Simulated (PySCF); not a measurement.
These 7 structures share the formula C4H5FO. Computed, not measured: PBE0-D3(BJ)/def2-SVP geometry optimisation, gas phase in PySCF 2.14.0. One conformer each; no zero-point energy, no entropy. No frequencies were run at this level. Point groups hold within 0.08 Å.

Question: Rank from lowest to highest electronic energy at this level (kJ/mol).
A. `[O:1]=[C:2]([F:3])[CH:4]1[CH2:5][CH2:6]1` with O1–C2–C4–C5 34°
B. `[CH3:1][C:2]1=[C:3]([F:4])[C@@H:5]1[OH:6]` with C3–C5–O6–H -172°
C. `[F:1][C@@H:2]1[CH:3]=[CH:4][O:5][CH2:6]1` with F1–C2–C3–C4 -106°, C3–C4–O5–C6 -5°, C4–O5–C6–C2 13°, F1–C2–C6–O5 103°
D. `[CH2:1]=[C:2]([CH:3]=[O:4])[CH2:5][F:6]` with C1–C2–C3–O4 180°, C1–C2–C5–F6 0°
E. `[CH2:1]=[C:2]([F:3])[C:4]([CH3:5])=[O:6]` with C1–C2–C4–C5 180°
F. `[O:1]=[C:2]1[CH2:3][CH:4]([F:5])[CH2:6]1` with O1–C2–C3–C4 -163°, C2–C3–C4–F5 -131°, C3–C4–C6–C2 13°, O1–C2–C6–C4 163°
G. `[OH:1][C@H:2]1[CH2:3][CH:4]=[C:5]1[F:6]` with H–O1–C2–C3 -171°

Answer: A (0.0), E (56.3), F (60.7), C (72.4), D (86.1), G (155.1), B (242.2).

As drawn, the lowest has a C=O bond, which the highest lacks; the highest has an O–H bond and a C=C bond outside aromatic rings, which the lowest lacks. Neighbours about 10 kJ/mol apart or less (C=C(F)C(C)=O and O=C1CC(F)C1) can change places with a better method, another conformer or zero-point energy.

```
          SMILES      E (Eh)  E rel (kJ/mol)  dipole (D)  point group      A, B, C (MHz)
     O=C(F)C1CC1  -329.89227             0.0        3.14           Cs   7600, 2691, 2348
    C=C(F)C(C)=O  -329.87083            56.3        1.39            –   5240, 3516, 2132
     O=C1CC(F)C1  -329.86914            60.7        1.45           Cs  10176, 2445, 2118
  F[C@@H]1C=COC1  -329.86470            72.4        1.62           C1   6863, 3609, 2775
      C=C(C=O)CF  -329.85947            86.1        1.94           Cs   6507, 2553, 1855
   O[C@H]1CC=C1F  -329.83318           155.1        0.97           C1   5264, 3736, 2364
CC1=C(F)[C@@H]1O  -329.80001           242.2        2.79           C1   3864, 3525, 1993
```

Q: How do the relative energies change in single points at PBE0/pcSseg-1 (no added dispersion term) on the same geometries?

A: 
| SMILES | PBE0-D3(BJ)/def2-SVP (kJ/mol) | PBE0/pcSseg-1 (kJ/mol) | shift |
| --- | --- | --- | --- |
| O=C(F)C1CC1 | 0.0 | 0.0 | 0.0 |
| C=C(F)C(C)=O | 56.3 | 50.9 | -5.4 |
| O=C1CC(F)C1 | 60.7 | 58.6 | -2.1 |
| F[C@@H]1C=COC1 | 72.4 | 69.6 | -2.8 |
| C=C(C=O)CF | 86.1 | 77.5 | -8.6 |
| O[C@H]1CC=C1F | 155.1 | 156.6 | +1.5 |
| CC1=C(F)[C@@H]1O | 242.2 | 243.4 | +1.2 |

Each column counts from its own lowest isomer. The order is unchanged; the largest shift is 8.6 kJ/mol.

Wall time of the runs with 11 atoms in the input: PBE0/pcSseg-1 NMR shielding (7 runs), 8.6 to 18 s each; PBE0-D3(BJ)/def2-SVP geometry optimisation (7 runs), 17 to 63 s each. They ran on one thread of Arm Neoverse V1 or Intel Xeon 6975P-C (where recorded). Each time covers all that its run computed. Some hosts were shared, so the times are rough.
